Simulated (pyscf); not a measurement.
H₃C–N(CH₃)–AlH₂ + NH₃ → H₃C–N(CH₃)–AlH–NH₂ + H₂, a four-centre exchange (singlet surface; Al–H, H–N broken, Al–N, H–H formed). Optimised with ωB97X-D3(BJ)/def2-SVP in PySCF. Energies in kcal/mol from the separated reactants.

Small-basis levels: PySCF, no dispersion term, spherical d functions. AM1 to PM7: differences of heats of formation from MOPAC. GFN2-xTB: tblite. Cost: rough CPU time at the saddle relative to B3LYP/6-31G*, from one job on a shared machine.

| level | barrier | reaction energy | cost |
|---|---|---|---|
| HF/STO-3G | [?] | -17.6 | 0.03 |
| HF/3-21G | 9.3 | -23.2 | 0.05 |
| PBE/6-31G* | 4.4 | -13.8 | 1 |
| B3LYP/LANL2DZ | [?] | -20.6 | 0.8 |
| B3LYP/6-31G* | 10.3 | -13.9 | 1 |
| B3LYP/6-311+G** | 11.3 | -13.1 | 2 |
| B3LYP/def2-SVP | 5.7 | -14.2 | 1 |
| GFN2-xTB | -1.3 | -5.3 | – |
| PM6 | 18.4 | -49.9 | – |
| ωB97M-D3(BJ)/def2-TZVP | [?] | -15.4 | – |

Task: Complete the blanks.

Result: 
- HF/STO-3G, barrier: 24.1
- B3LYP/LANL2DZ, barrier: 6.9
- ωB97M-D3(BJ)/def2-TZVP, barrier: 7.4

Against the last row the barrier runs from -8.6 (GFN2-xTB) to +16.7 kcal/mol (HF/STO-3G). At GFN2-xTB this geometry lies under the separated reactants. That alone doesn't rule out a barrier, since an adduct can lie lower still; the entry is a single point on another level's saddle. ωB97M-D3(BJ)/def2-TZVP has limits of its own. On the reactant side the descent ends in an adduct with a Al–N contact (not fully relaxed), 24.7 kcal/mol under the separated species and 30.8 kcal/mol under the saddle at ωB97X-D3(BJ)/def2-TZVP. What is counted as formed (Al–N) is already present as a longer contact in the reactant adduct; forming that adduct is a step of its own. At the saddle there is also a short Al–H contact that neither side keeps. H₃C–N(CH₃)–AlH₂ lies 36.8 kcal/mol over its isomer H₃C–Al(CH₃)–NH₂ (electronic energy, ωB97M-D3(BJ)). This is the saddle that the search found; another between the same sides may lie lower.
